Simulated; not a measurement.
C₂H₄ClNO (`C/N=C(/O)Cl`). The species carries charge 0 and has multiplicity 1.

Cartesian coordinates in Å:
```
C 0.4414 -1.0201 0.7591
N 0.3259 0.3381 0.3149
C -0.3967 0.6955 -0.6330
O -0.5033 1.9609 -1.0450
Cl -1.4105 -0.3184 -1.6231
H 0.1392 -1.0815 1.8076
H 1.4892 -1.3260 0.7083
H -0.1614 -1.7230 0.1757
H 0.0761 2.4745 -0.4644
```

Give the diagnostics of a CCSD(T)/def2-TZVPP run (frozen core). (An estimate is asked.)

The calculation gave: T1 = 0.0126, largest single amplitude 0.029, largest double 0.069, (T) share of the correlation energy 4.3 %, 10 CCSD cycles. The RHF solution is stable towards an unrestricted one. T1 lies under the customary mark of 0.02 for closed shells.
